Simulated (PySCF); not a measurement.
## Assigning NMR signals

Atom-mapped SMILES (the numbers label the heavy atoms): `[F:1][CH2:2][c:3]1[cH:4][cH:5][cH:6][cH:7][cH:8]1`. Each H is labelled by its parent atom.

PySCF calculation with shielding tensors at B97-2/pcSseg-2 (GIAO) and coordinates at the PBE0-D3(BJ)/def2-TZVP level; a single conformation, equivalent nuclei averaged, non-relativistic, gas phase.

References, each an isolated molecule treated in the same way: ¹³C, ¹H against TMS.

Question: Assign these signals to the numbered atoms. ¹³C{¹H} NMR (computed): δ 146.8 (C), 135.2 (CH), 133.4 (CH), 129.3 (CH), 88.6 (CH2).

Answer: 
146.8 → C3, substituted aromatic carbon
135.2 → C5/C7, aromatic CH: the aromatic region
133.4 → C6, aromatic CH
129.3 → C4/C8, aromatic CH
88.6 → C2, sp3 CH2 bonded to F, on an aromatic ring: deshielded by the electronegative neighbour

C5/C7 and C6 lie closer than the usual error of such a calculation, so a measured spectrum could show them in the other order.

Question: Assign these signals to the numbered atoms. ¹H NMR (400 MHz, computed): δ 7.66 (m, 2H), 7.59 (m, 2H), 7.53 (m, 1H), 5.71 (m, 2H).

Answer: 
7.66 → H(C5)/H(C7), hydrogen on an aromatic CH: aromatic region
7.59 → H(C4)/H(C8), hydrogen on an aromatic CH
7.53 → H(C6), hydrogen on an aromatic CH
5.71 → H(C2), hydrogen on an sp3 CH2 bonded to F, on an aromatic ring: its carbon carries F, an electronegative neighbour

H(C5)/H(C7) and H(C4)/H(C8); H(C4)/H(C8) and H(C6) lie closer than the usual error of such a calculation, so a measured spectrum could show them in the other order.

Splittings by ¹⁹F in the carbon and heteronuclear signals aren't shown, as no couplings were computed. Shifts are as computed. Against solution values, carbons near 30 ppm lie about +3 ppm off and those near 130 ppm about +7 ppm. Of 1309 compounds with measured shifts, 239 miss one by over three times the rms of a fit or turn the order of signals round; such compounds aren't used in these exercises. No couplings were computed; multiplicities are counted from neighbouring protons, with m where these are inequivalent, close in shift, in a saturated or five-membered ring or joined by F or P, and br s for small geminal =CH2 splittings.

Run time: the B97-2/pcSseg-2 NMR shielding run behind this (15 atoms in its input) needed 2 min of wall time on 2 threads of Intel Xeon at 2.5 GHz, with a peak memory of 2.6 GiB. The host was shared with other jobs, which can slow a run.
